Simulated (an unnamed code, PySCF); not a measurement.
Noncovalent pair: H2O (SMILES O) (first 3 atoms) with CH4O (SMILES CO); geometry from B3LYP-D3(BJ)/def2-TZVP, rigid monomers moved along the line of their centres of mass till O1···H9 is 2.20 Å.
(charge 0, multiplicity 1):
```xyz
9

O      0.1449    -0.0084    -0.1527
H     -0.3232    -0.7063    -0.6240
H     -0.1457     0.8188    -0.5522
C      0.6466    -0.2644     3.7264
O     -0.5196    -0.0763     2.9482
H      1.1486    -1.2138     3.5024
H      0.3429    -0.2801     4.7735
H      1.3721     0.5478     3.5935
H     -0.2664    -0.0618     2.0126
```

Counterpoise-corrected where a basis set is named; no monomer relaxation.

Correlated levels freeze the cores. CBS: X⁻³ extrapolation of the correlation energy, Hartree–Fock from the larger set.

Codes used: the unnamed code with Gaussian orbitals; PySCF for the dispersion terms.

PBE/def2-TZVPPD gives -4.39 kcal/mol for the interaction energy.

Task: Where do these levels fall relative to PBE: PBE-D3(BJ)/def2-TZVPPD, r2SCAN/def2-TZVPPD, B3LYP/def2-TZVPPD, wB97M-V/def2-TZVPPD, MP2/CBS(aug-cc-pVDZ, aug-cc-pVTZ), MP2/CBS(aug-cc-pVDZ, aug-cc-pVTZ) + ΔCCSD(T)/aug-cc-pVDZ.

Result: PBE-D3(BJ)/def2-TZVPPD -0.44; r2SCAN/def2-TZVPPD -0.13; B3LYP/def2-TZVPPD 0.39; wB97M-V/def2-TZVPPD -0.16; MP2/CBS(aug-cc-pVDZ, aug-cc-pVTZ) -0.08; MP2/CBS(aug-cc-pVDZ, aug-cc-pVTZ) + ΔCCSD(T)/aug-cc-pVDZ -0.10 kcal/mol. 1 of 6 lie above PBE; the widest gap is to PBE-D3(BJ)/def2-TZVPPD.
